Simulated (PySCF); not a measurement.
**[BH3]− (SMILES [BH3-]) at UPBE/6-31G**

Aim: the vertical ionisation energy of [BH3]− at UPBE/6-31G, from 2 runs. Input form: a Python script.

The calculation is run with PySCF 2.14.0.

6 further runs of the same task are left out: 6 set aside as unsound or not needed.

## 1. Starting point

[BH3]− has 4 atoms, charge -1, and is taken as a doublet. As SMILES, `[BH3-]`. The shape is that of a GFN2-xTB optimisation.

Bond lengths: B1–H2 1.254 Å, B1–H3 1.254 Å, B1–H4 1.254 Å. Angles: H2–B1–H3 111.5°, H2–B1–H4 111.5°, H3–B1–H4 111.5°.

## 2. A single-point energy at UPBE/6-31G

The input, input.py:

```python
from pyscf import gto, dft

mol = gto.M(
    atom='''
B        0.150430      -0.037330      -0.233800
H        0.917080       0.452560       0.628490
H       -0.279230      -1.161080       0.118390
H       -0.788270       0.745860      -0.513080
''',
    max_memory=1860,
    verbose=3,
    spin=1,
    charge=-1,
    basis='6-31g',
)

myscf = dft.UKS(mol)
myscf.xc = 'pbe'
myscf.conv_tol = 1e-10
myscf.grids.level = 5
myscf.kernel()
if not myscf.converged:
    myscf = myscf.newton().run(myscf.mo_coeff, myscf.mo_occ)

e_final = myscf.e_tot
print(f'total energy: {e_final:.8f} hartree')
```

Launch:

```console
OMP_NUM_THREADS=1 python input.py
```

Output:

```text
converged SCF energy = -26.5046006564337  <S^2> = 0.75296051  2S+1 = 2.0029583
total energy: -26.50460066 hartree
```

Run time: 2.2 s. Hardware: 1 thread of Arm Neoverse V1, shared host; peak memory 0.18 GiB.

## 3. Singlet neutral BH3 at the same level

The input, input.py:

```python
from pyscf import gto, dft

system = gto.M(
    atom='''
B        0.150430      -0.037330      -0.233800
H        0.917080       0.452560       0.628490
H       -0.279230      -1.161080       0.118390
H       -0.788270       0.745860      -0.513080
''',
    basis='6-31g',
    max_memory=1860,
    verbose=3,
)

calc0 = dft.RKS(system, xc='pbe')
calc0.grids.level = 5
calc0.conv_tol = 1e-10
calc0.kernel()
if not calc0.converged:
    calc0 = calc0.newton().run(calc0.mo_coeff, calc0.mo_occ)

energy = calc0.e_tot
print('E = %.10f Eh' % energy)
```

Launch:

```console
OMP_NUM_THREADS=1 python input.py
```

Output:

```text
converged SCF energy = -26.507848812219
E = -26.5078488122 Eh
```

It took 1.4 s on 1 thread of Arm Neoverse V1, shared host; peak memory 0.16 GiB.

## 4. Summary of results

Level: UPBE/6-31G.

```
                                           quantity         value
                       doublet [BH3]−: total energy  -26.50460 Eh
 doublet [BH3]−: HOMO energy (highest over α and β)       4.03 eV
  doublet [BH3]−: LUMO energy (lowest over α and β)       6.34 eV
                               doublet [BH3]−: ⟨S²⟩         0.753
                  singlet neutral BH3: total energy  -26.50785 Eh
                 singlet neutral BH3: dipole moment        0.71 D
                   singlet neutral BH3: HOMO energy      -7.93 eV
                   singlet neutral BH3: LUMO energy      -3.53 eV
                 singlet neutral BH3: HOMO–LUMO gap       4.40 eV
vertical detachment energy (to the singlet neutral)     -0.088 eV
```

The species is unbound against losing an electron at this level, by 0.09 eV (−8.5 kJ/mol); missing correlation or diffuse functions can give that sign where the real anion is bound. The HOMO (doublet [BH3]−) lies at positive energy, 4.03 eV, as semi-local functionals often give for anions; only total energies tell whether the electron is bound.
